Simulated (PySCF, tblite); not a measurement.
# CHBr₃: fragmentation of the cation

Aim: compute the fragmentation of the cation of CHBr₃ (`BrC(Br)Br`).

Computed with tblite 0.8.0 and PySCF 2.14.0 and routines of our own; the level stands in each step. Atoms count from 0.

### 1 The system as given

5 atoms, charge 0, multiplicity 1; geometry from: start built from the parent or by distance geometry.

### 2 Relaxing the molecule with GFN2-xTB

The job: settings as JSON, then the geometry in Å.

```
{"job": {"kind": "relax", "xc": "GFN2-xTB", "basis": "xTB"}, "charge": 0, "multiplicity": 1}
Br    -1.375200    -1.175900    -0.486400
C     -0.030500     0.018200     0.146700
Br    -0.291900     1.799900    -0.459300
Br     1.681700    -0.599700    -0.529500
H      0.033200    -0.036800     1.294200
```

The run is started by

```
$ OMP_NUM_THREADS=1 python redox_run.py task.json out
```

This one command runs all jobs of the session in turn.

The program printed:

```text
step      E/eV     max force
  0    -404.53678    1.615
  1    -404.59186    0.582
  2    -404.60527    0.522
  3    -404.61221    0.487
  4    -404.62428    0.231
  5    -404.62591    0.190
  6    -404.62886    0.093
  7    -404.62911    0.051
  8    -404.62919    0.033
  9    -404.62925    0.029
 10    -404.62932    0.026
 11    -404.62935    0.013
 12    -404.62935    0.007
```

Along the way:

| step | energy from step 0 (eV) | largest force (eV/Å) |
| --- | --- | --- |
| 0 | 0.0000 | 1.6152 |
| 1 | -0.0551 | 0.5823 |
| 2 | -0.0685 | 0.5223 |
| 3 | -0.0754 | 0.4874 |
| 4 | -0.0875 | 0.2313 |
| 5 | -0.0891 | 0.1900 |
| 6 | -0.0921 | 0.0931 |
| 7 | -0.0923 | 0.0505 |
| 8 | -0.0924 | 0.0327 |
| 9 | -0.0925 | 0.0290 |
| 10 | -0.0925 | 0.0258 |
| 11 | -0.0926 | 0.0131 |
| 12 | -0.0926 | 0.0070 |

Distances of close pairs at the start and the end, largest changes first:

| bond | before (Å) | after (Å) | change (Å) |
| --- | --- | --- | --- |
| C1–H4 | 1.151 | 1.089 | -0.061 |
| C1–Br2 | 1.900 | 1.942 | +0.042 |
| Br0–C1 | 1.907 | 1.942 | +0.035 |
| C1–Br3 | 1.942 | 1.941 | -0.001 |

The next job starts from the end point, and lists it.

### 3 Vibrational analysis with GFN2-xTB

The job: settings as JSON, then the geometry in Å.

```
{"job": {"kind": "ir", "xc": "GFN2-xTB", "basis": "xTB"}, "charge": 0, "multiplicity": 1}
Br    -1.416218    -1.178892    -0.464823
C      0.005404    -0.001305     0.137398
Br    -0.323675     1.826617    -0.428943
Br     1.729672    -0.619991    -0.504275
H      0.022061    -0.020724     1.226272
```

The program printed:

```text
mode    cm-1     km/mol
  1     129.1      9.37
  2     129.4      9.36
  3     192.1      8.57
  4     512.1      1.76
  5     535.8      5.70
  6     536.5      5.67
  7    1121.0    181.82
  8    1121.5    183.08
  9    2963.9      0.64
ZPE 43.312  H(298)-E 60.034  G(298)-E -40.159 kJ/mol  S 336.05 J/(mol K)
```

Which atoms move in the most intense modes:

| cm⁻¹ | km/mol | atoms |
| --- | --- | --- |
| 129 | 9.4 | Br0 34 %, Br2 33 %, Br3 30 % |
| 129 | 9.4 | Br3 35 %, Br2 32 %, Br0 31 % |
| 192 | 8.6 | Br3 31 %, Br2 31 %, Br0 31 % |
| 512 | 1.8 | C1 82 % |
| 536 | 5.7 | C1 88 % |
| 536 | 5.7 | C1 88 % |
| 1121 | 181.8 | H4 95 % |
| 1122 | 183.1 | H4 95 % |

### 4 Relaxing the molecule at PBE0-D3(BJ)/def2-SVP

The job: settings as JSON, then the geometry in Å.

```
{"job": {"xc": "PBE0", "basis": "def2-SVP", "d3": "d3bj", "grid": 1, "kind": "geom"}, "charge": 0, "multiplicity": 1}
Br    -1.416218    -1.178892    -0.464823
C      0.005404    -0.001305     0.137398
Br    -0.323675     1.826617    -0.428943
Br     1.729672    -0.619991    -0.504275
H      0.022061    -0.020724     1.226272
```

The program printed:

```text
step   0  E = -7759.25863345  max force = 0.014315
step   1  E = -7759.25909289  max force = 0.005049
step   2  E = -7759.25912502  max force = 0.000297
step   3  E = -7759.25912551  max force = 0.000066
optimisation converged
```

Run time: 14 s. Hardware: 1 thread of AMD EPYC 9R45, shared host; peak memory 0.51 GiB.

Step by step:

| step | energy from step 0 (eV) | largest force component (eV/Å) |
| --- | --- | --- |
| 0 | 0.0000 | 0.7361 |
| 1 | -0.0125 | 0.2596 |
| 2 | -0.0134 | 0.0153 |
| 3 | -0.0134 | 0.0034 |

Close pairs (by a distance rule), those that changed most:

| bond | before (Å) | after (Å) | change (Å) |
| --- | --- | --- | --- |
| C1–Br2 | 1.942 | 1.925 | -0.017 |
| C1–Br3 | 1.941 | 1.925 | -0.017 |
| Br0–C1 | 1.942 | 1.925 | -0.016 |
| C1–H4 | 1.089 | 1.093 | +0.004 |

Final coordinates:

```xyz
5

Br    0.8797    1.6192   -0.4531
C     0.0044    0.0005    0.1127
Br    0.9587   -1.5679   -0.4664
Br   -1.8405   -0.0425   -0.4332
H     0.0155   -0.0037    1.2061
```

| at the end point | value |
| --- | --- |
| point group (found at 0.08 Å tolerance) | C3v |
| rotational constants (GHz, main isotopes) | 1.241, 1.241, 0.630 |
| dipole moment (D) | 0.92 |

### 5 Optimising the geometry with GFN2-xTB

This step treats CHBr₃+ (doublet), labelled `BrC(Br)[Br+]` (the label fixes atoms and charge, not where charge and spin sit).

The job: settings as JSON, then the geometry in Å.

```
{"job": {"kind": "relax", "xc": "GFN2-xTB", "basis": "xTB"}, "charge": 1, "multiplicity": 2}
Br     0.896000     1.613100    -0.458300
C     -0.006300     0.009100     0.089700
Br     0.976200    -1.575500    -0.463200
Br    -1.843000    -0.027900    -0.453800
H      0.012200    -0.007500     1.217400
```

The program printed:

```text
step      E/eV     max force
  0    -389.35310    0.933
  1    -389.37088    0.348
  2    -389.37673    0.206
  3    -389.37845    0.158
  4    -389.37951    0.033
  5    -389.37955    0.025
  6    -389.37965    0.043
  7    -389.37973    0.046
  8    -389.37979    0.028
  9    -389.37981    0.016
 10    -389.37982    0.015
 11    -389.37984    0.017
 12    -389.37985    0.015
 13    -389.37985    0.007
```

Step by step:

| step | energy from step 0 (eV) | largest force (eV/Å) |
| --- | --- | --- |
| 0 | 0.0000 | 0.9325 |
| 1 | -0.0178 | 0.3477 |
| 2 | -0.0236 | 0.2064 |
| 3 | -0.0254 | 0.1581 |
| 4 | -0.0264 | 0.0332 |
| 5 | -0.0265 | 0.0249 |
| 6 | -0.0266 | 0.0430 |
| 7 | -0.0266 | 0.0460 |
| 8 | -0.0267 | 0.0278 |
| 9 | -0.0267 | 0.0155 |
| 10 | -0.0267 | 0.0148 |
| 11 | -0.0267 | 0.0171 |
| 12 | -0.0267 | 0.0153 |
| 13 | -0.0267 | 0.0070 |

Close pairs (by a distance rule), those that changed most:

| bond | before (Å) | after (Å) | change (Å) |
| --- | --- | --- | --- |
| C1–Br3 | 1.916 | 1.954 | +0.038 |
| Br0–C1 | 1.920 | 1.954 | +0.034 |
| C1–H4 | 1.128 | 1.100 | -0.028 |
| C1–Br2 | 1.945 | 1.954 | +0.010 |

The final coordinates are the input of the step that follows.

### 6 Harmonic vibrations with GFN2-xTB

The job: settings as JSON, then the geometry in Å.

```
{"job": {"kind": "ir", "xc": "GFN2-xTB", "basis": "xTB"}, "charge": 1, "multiplicity": 2}
Br     0.906787     1.641699    -0.458325
C      0.007052     0.002095     0.107242
Br     0.974789    -1.595691    -0.467293
Br    -1.862855    -0.035634    -0.457453
H      0.009305    -0.001089     1.207590
```

The program printed:

```text
mode    cm-1     km/mol
  1     109.8      4.94
  2     109.9      4.95
  3     164.9      7.02
  4     391.7      0.27
  5     470.0     70.25
  6     470.7     70.67
  7    1022.4     19.98
  8    1022.6     20.61
  9    2825.9     41.11
ZPE 39.405  H(298)-E 57.010  G(298)-E -46.765 kJ/mol  S 348.06 J/(mol K)
```

Which atoms move in the most intense modes:

| cm⁻¹ | km/mol | atoms |
| --- | --- | --- |
| 110 | 4.9 | Br2 35 %, Br0 32 %, Br3 30 % |
| 110 | 5.0 | Br3 34 %, Br0 33 %, Br2 30 % |
| 165 | 7.0 | Br3 28 %, Br0 28 %, Br2 28 %, C1 15 % |
| 470 | 70.2 | C1 88 % |
| 471 | 70.7 | C1 88 % |
| 1022 | 20.0 | H4 96 % |
| 1023 | 20.6 | H4 96 % |
| 2826 | 41.1 | H4 93 % |

### 7 Optimising the geometry at PBE0-D3(BJ)/def2-SVP

This step treats CHBr₃+ (doublet), labelled `BrC(Br)[Br+]` (the label fixes atoms and charge, not where charge and spin sit).

The job: settings as JSON, then the geometry in Å.

```
{"job": {"xc": "PBE0", "basis": "def2-SVP", "d3": "d3bj", "grid": 1, "kind": "geom"}, "charge": 1, "multiplicity": 2}
Br     0.906787     1.641699    -0.458325
C      0.007052     0.002095     0.107242
Br     0.974789    -1.595691    -0.467293
Br    -1.862855    -0.035634    -0.457453
H      0.009305    -0.001089     1.207590
```

The program printed:

```text
step   0  E = -7758.88434172  max force = 0.020706
step   1  E = -7758.88721727  max force = 0.016182
step   2  E = -7758.88844416  max force = 0.004275
step   3  E = -7758.88856777  max force = 0.001100
step   4  E = -7758.88857005  max force = 0.000079
optimisation converged
```

It took 27 s on 1 thread of AMD EPYC 9R45, shared host; peak memory 0.54 GiB.

Step by step:

| step | energy from step 0 (eV) | largest force component (eV/Å) |
| --- | --- | --- |
| 0 | 0.0000 | 1.0647 |
| 1 | -0.0782 | 0.8321 |
| 2 | -0.1116 | 0.2198 |
| 3 | -0.1150 | 0.0566 |
| 4 | -0.1151 | 0.0041 |

Distances of close pairs at the start and the end, largest changes first:

| bond | before (Å) | after (Å) | change (Å) |
| --- | --- | --- | --- |
| C1–Br2 | 1.954 | 1.908 | -0.047 |
| C1–Br3 | 1.954 | 1.907 | -0.046 |
| Br0–C1 | 1.954 | 1.908 | -0.046 |
| C1–H4 | 1.100 | 1.097 | -0.003 |

The end geometry:

| atom | x (Å) | y (Å) | z (Å) |
| --- | --- | --- | --- |
| Br0 | 0.87109 | 1.57953 | -0.48545 |
| C1 | 0.00683 | 0.00176 | 0.14939 |
| Br2 | 0.93936 | -1.53349 | -0.49281 |
| Br3 | -1.79121 | -0.03541 | -0.48623 |
| H4 | 0.00852 | -0.00072 | 1.24680 |

| at the end point | value |
| --- | --- |
| point group (found at 0.08 Å tolerance) | C3v |
| rotational constants (GHz, main isotopes) | 1.296, 1.295, 0.660 |
| ⟨S²⟩ | 0.753 |

### 8 Single point (CHBr₃): wB97X-D3(BJ)/def2-TZVP

Geometry: PBE0-D3(BJ)/def2-SVP.

The job: settings as JSON, then the geometry in Å.

```
{"job": {"kind": "sp", "xc": "wB97X", "basis": "def2-TZVP", "d3": "d3bj", "grid": 2}, "charge": 0, "multiplicity": 1}
Br     0.879711     1.619247    -0.453057
C      0.004443     0.000464     0.112743
Br     0.958727    -1.567863    -0.466437
Br    -1.840521    -0.042501    -0.433210
H      0.015474    -0.003672     1.206092
```

The program printed:

```text
coarse grid: 29648 points
cycle   1  E = -7760.7994864380  dE = -2.658e+00  |g| = 7.713e-01  |ddm| = 2.103e+00
cycle   2  E = -7760.7287161153  dE =  7.077e-02  |g| = 9.725e-01  |ddm| = 1.015e+00
cycle   3  E = -7760.9368847784  dE = -2.082e-01  |g| = 1.087e-01  |ddm| = 5.642e-01
cycle   4  E = -7760.9379754544  dE = -1.091e-03  |g| = 3.779e-02  |ddm| = 6.742e-02
cycle   5  E = -7760.9383404019  dE = -3.649e-04  |g| = 4.812e-03  |ddm| = 3.639e-02
cycle   6  E = -7760.9383671156  dE = -2.671e-05  |g| = 1.476e-03  |ddm| = 1.452e-02
cycle   7  E = -7760.9383688973  dE = -1.782e-06  |g| = 5.372e-04  |ddm| = 3.888e-03
final grid: 55808 points
cycle   8  E = -7760.9383537554  dE = -1.572e-07  |g| = 2.970e-04  |ddm| = 9.869e-04
cycle   9  E = -7760.9383537890  dE = -3.366e-08  |g| = 2.642e-04  |ddm| = 5.460e-04
cycle  10  E = -7760.9383538073  dE = -1.830e-08  |g| = 6.925e-05  |ddm| = 1.814e-04
cycle  11  E = -7760.9383538110  dE = -3.702e-09  |g| = 4.286e-05  |ddm| = 1.317e-04
converged SCF energy = -7760.9383538110
```

It took 5 s on 1 thread of AMD EPYC 9R45, shared host; peak memory 0.72 GiB.

### 9 Single point (CHBr3+ (doublet)): wB97X-D3(BJ)/def2-TZVP

Geometry: PBE0-D3(BJ)/def2-SVP, that of another charge or spin state.

The job: settings as JSON, then the geometry in Å.

```
{"job": {"kind": "sp", "xc": "wB97X", "basis": "def2-TZVP", "d3": "d3bj", "grid": 2}, "charge": 1, "multiplicity": 2}
Br     0.879711     1.619247    -0.453057
C      0.004443     0.000464     0.112743
Br     0.958727    -1.567863    -0.466437
Br    -1.840521    -0.042501    -0.433210
H      0.015474    -0.003672     1.206092
```

The program printed:

```text
final grid: 55808 points
cycle   1  E = -7760.5468786026  dE = -9.586e-10  |g| = 1.382e-05  |ddm| = 4.724e-05
converged SCF energy = -7760.5468786026
```

It took 30 s on 1 thread of AMD EPYC 9R45, shared host; peak memory 0.78 GiB.

### 10 Single point (CHBr₃): wB97X-D3(BJ)/def2-TZVP

Geometry: PBE0-D3(BJ)/def2-SVP, that of another charge or spin state.

The job: settings as JSON, then the geometry in Å.

```
{"job": {"kind": "sp", "xc": "wB97X", "basis": "def2-TZVP", "d3": "d3bj", "grid": 2}, "charge": 0, "multiplicity": 1}
Br     0.871092     1.579534    -0.485452
C      0.006826     0.001755     0.149391
Br     0.939358    -1.533487    -0.492809
Br    -1.791214    -0.035407    -0.486232
H      0.008519    -0.000723     1.246802
```

The program printed:

```text
coarse grid: 29648 points
cycle   1  E = -7760.8004273806  dE = -2.587e+00  |g| = 7.692e-01  |ddm| = 2.121e+00
cycle   2  E = -7760.7345903042  dE =  6.584e-02  |g| = 9.599e-01  |ddm| = 1.014e+00
cycle   3  E = -7760.9361591565  dE = -2.016e-01  |g| = 1.059e-01  |ddm| = 5.597e-01
cycle   4  E = -7760.9371938758  dE = -1.035e-03  |g| = 3.708e-02  |ddm| = 6.591e-02
cycle   5  E = -7760.9375314961  dE = -3.376e-04  |g| = 4.585e-03  |ddm| = 3.526e-02
cycle   6  E = -7760.9375539837  dE = -2.249e-05  |g| = 1.451e-03  |ddm| = 1.325e-02
cycle   7  E = -7760.9375554644  dE = -1.481e-06  |g| = 5.036e-04  |ddm| = 3.537e-03
final grid: 55808 points
cycle   8  E = -7760.9375436080  dE = -1.256e-07  |g| = 2.892e-04  |ddm| = 9.473e-04
cycle   9  E = -7760.9375436321  dE = -2.411e-08  |g| = 2.582e-04  |ddm| = 5.154e-04
cycle  10  E = -7760.9375436486  dE = -1.652e-08  |g| = 5.947e-05  |ddm| = 1.715e-04
cycle  11  E = -7760.9375436509  dE = -2.266e-09  |g| = 3.482e-05  |ddm| = 1.009e-04
converged SCF energy = -7760.9375436509
```

It took 5 s on 1 thread of AMD EPYC 9R45, shared host; peak memory 0.73 GiB.

### 11 Single point (CHBr3+ (doublet), BrC(Br)[Br+]): wB97X-D3(BJ)/def2-TZVP

Geometry: PBE0-D3(BJ)/def2-SVP.

The job: settings as JSON, then the geometry in Å.

```
{"job": {"kind": "sp", "xc": "wB97X", "basis": "def2-TZVP", "d3": "d3bj", "grid": 2}, "charge": 1, "multiplicity": 2}
Br     0.871092     1.579534    -0.485452
C      0.006826     0.001755     0.149391
Br     0.939358    -1.533487    -0.492809
Br    -1.791214    -0.035407    -0.486232
H      0.008519    -0.000723     1.246802
```

The program printed:

```text
final grid: 55808 points
cycle   1  E = -7760.5470177170  dE = -1.669e-02  |g| = 1.150e-01  |ddm| = 3.425e-01
cycle   2  E = -7760.5486489137  dE = -1.631e-03  |g| = 8.912e-02  |ddm| = 1.335e-01
cycle   3  E = -7760.5505061218  dE = -1.857e-03  |g| = 1.167e-02  |ddm| = 4.685e-02
cycle   4  E = -7760.5505643145  dE = -5.819e-05  |g| = 5.156e-03  |ddm| = 1.017e-02
cycle   5  E = -7760.5505802463  dE = -1.593e-05  |g| = 9.258e-04  |ddm| = 5.222e-03
cycle   6  E = -7760.5505816102  dE = -1.364e-06  |g| = 2.127e-04  |ddm| = 2.343e-03
cycle   7  E = -7760.5505816867  dE = -7.653e-08  |g| = 8.200e-05  |ddm| = 4.818e-04
cycle   8  E = -7760.5505817023  dE = -1.559e-08  |g| = 3.377e-05  |ddm| = 2.422e-04
cycle   9  E = -7760.5505817061  dE = -3.829e-09  |g| = 2.336e-05  |ddm| = 1.103e-04
converged SCF energy = -7760.5505817061
```

It took 7.3 s on 1 thread of AMD EPYC 9R45, shared host; peak memory 0.74 GiB.

### 12 Relaxing the molecule with GFN2-xTB

This step treats CHBr₂+, `BrC=[Br+]`.

The job: settings as JSON, then the geometry in Å.

```
{"job": {"kind": "relax", "xc": "GFN2-xTB", "basis": "xTB"}, "charge": 1, "multiplicity": 1}
C      0.020700    -0.005700     0.107500
Br     0.948000    -1.559200    -0.489500
Br    -1.823100    -0.050100    -0.430000
H      0.013000     0.010900     1.185500
```

The program printed:

```text
step      E/eV     max force
  0    -277.54230    4.337
  1    -277.87694    3.463
  2    -278.36533    2.758
  3    -278.51164    1.627
  4    -278.63682    0.198
  5    -278.63746    0.083
  6    -278.63758    0.058
  7    -278.63780    0.040
  8    -278.63786    0.033
  9    -278.63794    0.017
 10    -278.63795    0.006
```

Relaxation path:

| step | energy from step 0 (eV) | largest force (eV/Å) |
| --- | --- | --- |
| 0 | 0.0000 | 4.3370 |
| 1 | -0.3346 | 3.4627 |
| 2 | -0.8230 | 2.7577 |
| 3 | -0.9693 | 1.6268 |
| 4 | -1.0945 | 0.1982 |
| 5 | -1.0952 | 0.0826 |
| 6 | -1.0953 | 0.0577 |
| 7 | -1.0955 | 0.0401 |
| 8 | -1.0956 | 0.0331 |
| 9 | -1.0956 | 0.0175 |
| 10 | -1.0956 | 0.0059 |

Close pairs (by a distance rule), those that changed most:

| bond | before (Å) | after (Å) | change (Å) |
| --- | --- | --- | --- |
| C0–Br2 | 1.921 | 1.794 | -0.127 |
| C0–Br1 | 1.905 | 1.794 | -0.111 |
| C0–H3 | 1.078 | 1.096 | +0.017 |

The final coordinates are the input of the step that follows.

### 13 Harmonic vibrations with GFN2-xTB

The job: settings as JSON, then the geometry in Å.

```
{"job": {"kind": "ir", "xc": "GFN2-xTB", "basis": "xTB"}, "charge": 1, "multiplicity": 1}
C     -0.173783    -0.337214     0.219539
Br     1.009280    -1.458878    -0.530039
Br    -1.778111     0.052631    -0.482869
H      0.101205     0.139435     1.166849
```

The program printed:

```text
mode    cm-1     km/mol
  1     200.5      5.01
  2     648.8      0.03
  3     703.3      4.32
  4     848.2      2.09
  5    1157.9     86.68
  6    2891.2     62.41
ZPE 38.579  H(298)-E 50.836  G(298)-E -35.143 kJ/mol  S 288.38 J/(mol K)
```

The strongest bands and the atoms that carry them (share of the mass-weighted mode):

| cm⁻¹ | km/mol | atoms |
| --- | --- | --- |
| 200 | 5.0 | Br1 45 %, Br2 45 % |
| 703 | 4.3 | H3 69 %, C0 31 % |
| 848 | 2.1 | C0 80 %, H3 10 % |
| 1158 | 86.7 | H3 88 %, C0 11 % |
| 2891 | 62.4 | H3 92 % |

### 14 Optimising the geometry at PBE0-D3(BJ)/def2-SVP

This step treats CHBr₂+, `BrC=[Br+]`.

The job: settings as JSON, then the geometry in Å.

```
{"job": {"xc": "PBE0", "basis": "def2-SVP", "d3": "d3bj", "grid": 1, "kind": "geom"}, "charge": 1, "multiplicity": 1}
C     -0.173783    -0.337214     0.219539
Br     1.009280    -1.458878    -0.530039
Br    -1.778111     0.052631    -0.482869
H      0.101205     0.139435     1.166849
```

The program printed:

```text
step   0  E = -5185.36133421  max force = 0.014432
step   1  E = -5185.36167905  max force = 0.004728
step   2  E = -5185.36177621  max force = 0.002551
step   3  E = -5185.36175021  max force = 0.001792
step   4  E = -5185.36179240  max force = 0.000710
step   5  E = -5185.36179539  max force = 0.000551
step   6  E = -5185.36179017  max force = 0.000844
step   7  E = -5185.36179755  max force = 0.000381
optimisation converged
```

Run time: 10 s. Hardware: 1 thread of AMD EPYC 9R45, shared host.

Along the way:

| step | energy from step 0 (eV) | largest force component (eV/Å) |
| --- | --- | --- |
| 0 | 0.0000 | 0.7421 |
| 1 | -0.0094 | 0.2431 |
| 2 | -0.0120 | 0.1312 |
| 3 | -0.0113 | 0.0921 |
| 4 | -0.0125 | 0.0365 |
| 5 | -0.0125 | 0.0283 |
| 6 | -0.0124 | 0.0434 |
| 7 | -0.0126 | 0.0196 |

Close pairs (by a distance rule), those that changed most:

| bond | before (Å) | after (Å) | change (Å) |
| --- | --- | --- | --- |
| C0–Br1 | 1.794 | 1.776 | -0.019 |
| C0–Br2 | 1.794 | 1.776 | -0.018 |
| C0–H3 | 1.096 | 1.102 | +0.006 |

The end geometry stands in the next job.

| at the end point | value |
| --- | --- |
| point group (found at 0.08 Å tolerance) | C2v |
| rotational constants (GHz, main isotopes) | 46.591, 1.285, 1.251 |

### 15 Single point (CHBr₂+): wB97X-D3(BJ)/def2-TZVP

Geometry: PBE0-D3(BJ)/def2-SVP.

The job: settings as JSON, then the geometry in Å.

```
{"job": {"kind": "sp", "xc": "wB97X", "basis": "def2-TZVP", "d3": "d3bj", "grid": 2}, "charge": 1, "multiplicity": 1}
C     -0.143697    -0.364200     0.200576
Br     0.666059    -1.496192    -0.902179
Br    -1.767812     0.316252    -0.031867
H      0.403961    -0.060078     1.106921
```

The program printed:

```text
coarse grid: 22320 points
cycle   1  E = -5186.3387244694  dE = -1.182e+00  |g| = 8.089e-01  |ddm| = 1.870e+00
cycle   2  E = -5186.2696335730  dE =  6.909e-02  |g| = 1.037e+00  |ddm| = 1.134e+00
cycle   3  E = -5186.5085094512  dE = -2.389e-01  |g| = 1.469e-01  |ddm| = 6.151e-01
cycle   4  E = -5186.5102133101  dE = -1.704e-03  |g| = 4.678e-02  |ddm| = 1.010e-01
cycle   5  E = -5186.5106590754  dE = -4.458e-04  |g| = 4.844e-03  |ddm| = 3.855e-02
cycle   6  E = -5186.5106722550  dE = -1.318e-05  |g| = 1.208e-03  |ddm| = 8.559e-03
cycle   7  E = -5186.5106736183  dE = -1.363e-06  |g| = 3.183e-04  |ddm| = 3.024e-03
final grid: 42728 points
cycle   8  E = -5186.5106721925  dE = -8.624e-08  |g| = 1.369e-04  |ddm| = 7.098e-04
cycle   9  E = -5186.5106722062  dE = -1.374e-08  |g| = 9.073e-05  |ddm| = 2.741e-04
cycle  10  E = -5186.5106722090  dE = -2.809e-09  |g| = 4.791e-05  |ddm| = 9.812e-05
converged SCF energy = -5186.5106722090
```

Wall time 1.9 s (1 thread of AMD EPYC 9R45, shared host); peak memory 0.52 GiB.

### 16 Geometry optimisation with GFN2-xTB

This step treats CBr₃+, `BrC(Br)=[Br+]`.

The job: settings as JSON, then the geometry in Å.

```
{"job": {"kind": "relax", "xc": "GFN2-xTB", "basis": "xTB"}, "charge": 1, "multiplicity": 1}
Br     0.896000     1.613100    -0.458300
C     -0.006300     0.009100     0.089700
Br     0.976200    -1.575500    -0.463200
Br    -1.843000    -0.027900    -0.453800
```

The program printed:

```text
step      E/eV     max force
  0    -374.92738    3.591
  1    -375.19898    3.044
  2    -375.72971    1.043
  3    -375.80379    0.997
  4    -375.89360    0.229
  5    -375.89638    0.118
  6    -375.89720    0.010
  7    -375.89720    0.007
```

The steps of the relaxation:

| step | energy from step 0 (eV) | largest force (eV/Å) |
| --- | --- | --- |
| 0 | 0.0000 | 3.5914 |
| 1 | -0.2716 | 3.0442 |
| 2 | -0.8023 | 1.0432 |
| 3 | -0.8764 | 0.9972 |
| 4 | -0.9662 | 0.2294 |
| 5 | -0.9690 | 0.1182 |
| 6 | -0.9698 | 0.0103 |
| 7 | -0.9698 | 0.0071 |

Distances of close pairs at the start and the end, largest changes first:

| bond | before (Å) | after (Å) | change (Å) |
| --- | --- | --- | --- |
| C1–Br2 | 1.945 | 1.821 | -0.124 |
| Br0–C1 | 1.920 | 1.821 | -0.099 |
| C1–Br3 | 1.916 | 1.821 | -0.095 |

The end geometry stands in the next job.

### 17 Harmonic vibrations with GFN2-xTB

The job: settings as JSON, then the geometry in Å.

```
{"job": {"kind": "ir", "xc": "GFN2-xTB", "basis": "xTB"}, "charge": 1, "multiplicity": 1}
Br     0.882665     1.599886    -0.321959
C      0.005387     0.004378    -0.321413
Br     0.949816    -1.552674    -0.324494
Br    -1.815039    -0.032697    -0.317803
```

The program printed:

```text
mode    cm-1     km/mol
  1     158.0     11.60
  2     158.2     11.66
  3     293.7      0.00
  4     357.5     14.26
  5     791.3     14.99
  6     791.8     14.99
ZPE 15.255  H(298)-E 30.951  G(298)-E -65.237 kJ/mol  S 322.62 J/(mol K)
```

The strongest bands and the atoms that carry them (share of the mass-weighted mode):

| cm⁻¹ | km/mol | atoms |
| --- | --- | --- |
| 158 | 11.6 | Br3 34 %, Br2 34 %, Br0 30 % |
| 158 | 11.7 | Br0 35 %, Br2 31 %, Br3 31 % |
| 358 | 14.3 | C1 95 % |
| 791 | 15.0 | C1 92 % |
| 792 | 15.0 | C1 92 % |

(Part 1 of 4 ends here.)
